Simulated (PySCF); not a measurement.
## `[H]/N=C/CC(=C)C`, C$_{5}$H$_{9}$N

Geometry (Å), atoms numbered from 1 in this order:
```xyz
15

C    -1.637   -1.642   -0.399
C    -0.802   -0.598   -0.437
C    -1.119    0.721    0.199
C     0.548   -0.687   -1.108
C     1.647   -0.762   -0.086
N     2.488    0.173    0.069
H    -1.386   -2.591   -0.881
H    -2.603   -1.581    0.110
H    -1.212    1.506   -0.571
H    -0.306    1.043    0.869
H    -2.057    0.687    0.771
H     0.735    0.199   -1.735
H     0.590   -1.585   -1.745
H     1.636   -1.681    0.533
H     3.139   -0.057    0.826
```

Computed, not measured: PySCF 2.14.0, GIAO B97-D/ANO-RCC-VDZP magnetisability, rotational g tensor and spin-rotation constants, non-relativistic, gas phase. Geometry: PBE0-D3(BJ)/def2-SVP.

(1) Give the nuclear spin-rotation constants along the inertial axes (H = +C I·J) beside the isotropic shieldings.

Results:

(1) Rotational constants 6.6094, 2.2695, 1.8933 GHz. A star marks the isotopologue with that one atom substituted, in its own axes.
```
atom  isotope  Caa (kHz)  Cbb (kHz)  Ccc (kHz)  mean (kHz)  σ (ppm)
  N6      14N      1.474      0.238      0.350       0.688    -61.4
  H7       1H     -0.627      0.190     -0.209      -0.215     26.4
  H8       1H      0.217     -0.160     -0.154      -0.032     26.3
  H9       1H     -0.738     -0.174      0.012      -0.300     29.8
 H10       1H     -0.120     -0.174     -0.156      -0.150     29.6
 H11       1H     -0.079     -0.200     -0.154      -0.144     29.9
 H12       1H     -0.628     -0.182      0.023      -0.262     28.8
 H13       1H     -0.666      0.096     -0.191      -0.254     28.5
 H14       1H     -0.509     -0.091      0.101      -0.167     23.1
 H15       1H      0.190     -0.259      0.065      -0.001     21.7
  C1     13C*      1.963      0.820      0.366       1.050     74.4
  C2     13C*      2.454      1.013      0.359       1.276     42.2
  C3     13C*      1.083      0.308      0.298       0.563    161.6
  C4     13C*      1.306      0.477      0.361       0.715    131.4
  C5     13C*      2.467      0.690      0.857       1.338     14.1
```
For the geometry as given, no vibrational averaging.

Timing: the PySCF run behind this (15 atoms in its input) took 80 s of wall time on one thread of Arm Neoverse N1, with a peak memory of 0.53 GiB. The host was shared with other jobs, which can slow a run.
